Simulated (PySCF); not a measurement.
J couplings in [C$_{4}$H$_{9}$O]-

Bonds (- single, = double, # triple, : aromatic): C1-C2 1.570 Å, C2-C3 1.569 Å, C2-C4 1.569 Å, C2-O5 1.312 Å. C1 carries H6, H7, H8; C3 carries H9, H10, H11; C4 carries H12, H13, H14. Formal charges: O5 -1.

Total charge -1.

Method: B3LYP/pcJ-1 (without the spin–dipole term)//PBE0-D3(BJ)/def2-SVP, PySCF 2.14; isolated molecule, single conformer, non-relativistic. Couplings are averaged over pairs made equivalent by symmetry, fast rotation or ring inversion, so a value needn't be that of the named pair in this geometry, while other rotamers aren't included; one pair stands for each set, and the list holds those of at least 0.8 Hz over up to four bonds, among pairs with at least one C or H atom (others weren't computed).

Isotopes: ¹³C, ¹H, ¹⁷O. Couplings to quadrupolar nuclei such as 17O and 33S are rarely resolved in practice.

```json
{"pair": "C1, C2", "bonds": "1", "J (Hz)": "?"}
{"pair": "C1, H6", "bonds": "1", "J (Hz)": "126.4"}
{"pair": "C2, O5", "bonds": "1", "J (Hz)": "32.9"}
{"pair": "C1, C3", "bonds": "2", "J (Hz)": "?"}
{"pair": "C1, O5", "bonds": "2", "J (Hz)": "-5.0"}
{"pair": "C2, H6", "bonds": "2", "J (Hz)": "-3.0"}
{"pair": "H6, H7", "bonds": "2", "J (Hz)": "-10.9"}
{"pair": "C1, H9", "bonds": "3", "J (Hz)": "?"}
{"pair": "O5, H6", "bonds": "3", "J (Hz)": "-1.2"}
```

Task: Estimate the withheld couplings, with signs.

Result: 
- ¹J(C1,C2) = 35.4 Hz (bond length 1.570 Å)
- ²J(C1,C3) = 15.4 Hz
- ³J(C1,H9) = 3.8 Hz (mean over equivalent pairs that range from -0.2 to 8.6 Hz in this conformer)

The B3LYP/pcJ-1 indirect spin-spin coupling run behind this (14 atoms in its input) took 13 s of wall time on one thread of AMD EPYC 9R45, with a peak memory of 0.87 GiB. The host was shared with other jobs.
